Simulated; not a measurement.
in.yaml

```yaml
crystal:
  periodic: [false, false, false]
  atoms:
    - {symbol: Hf, position_ang: [0.000000, 0.000000, 0.116600]}
    - {symbol: O, position_ang: [0.000000, 0.000000, -2.584900]}
    - {symbol: Cl, position_ang: [0.000000, 0.000000, 2.468300]}
basis:
  gaussian: {orbitals: def2-SVP}
total_charge: 1
magnetization: {spin_polarized: true, initial_magnetization: 6}
hamiltonian: {xc: {name: PBE}}
output: {orbitals: {seedname: orbitals}}
```

```sh
$ dft run in.yaml --threads 1 --pin off --events-out ev --progress --plain --max-ram 4096MiB --backend cpu
```

Log:

```
652 factors; their error is unknown
mean field evaluation 1: about -15790.6907 eV, gradient 8.7e1 eV
mean field evaluation 2: about -15264.7437 eV, gradient 2.0e2 eV
mean field evaluation 4: about -15761.4107 eV, gradient 9.7e1 eV
mean field evaluation 8: about -15845.7480 eV, gradient 1.3e-1 eV
mean field evaluation 16: about -15846.3958 eV, gradient 4.2e0 eV
mean field evaluation 32: about -15846.5835 eV, gradient 2.9e-3 eV
mean field evaluation 64: about -15842.4487 eV, gradient 2.0e1 eV
mean field evaluation 96: about -15846.0221 eV, gradient 3.2e0 eV
mean field evaluation 128: about -15845.9500 eV, gradient 1.1e-3 eV
mean field evaluation 160: about -15846.5803 eV, gradient 5.1e-6 eV
mean field evaluation 192: about -15846.5803 eV, gradient 1.9e-3 eV
mean field evaluation 224: about -15846.5226 eV, gradient 9.9e-4 eV
mean field evaluation 256: about -15846.1644 eV, gradient 7.4e-1 eV
mean field -15846.58345990 eV, -582.3512009512 hartree, gradient 8.0e-6 eV, S^2 12.005132; 13 other end points of the search recorded, 0 dependent functions left out
reference -15846.58351371 eV, -582.3512029288 hartree; 21, 15 occupied and 43, 49 virtual orbitals, 652 factors
Total energy: -15846.58351371 eV, -582.3512029288 hartree
```

Ran on 1 thread of AMD EPYC 7R13, shared host: 62 s wall, 0.25 GiB peak host memory.
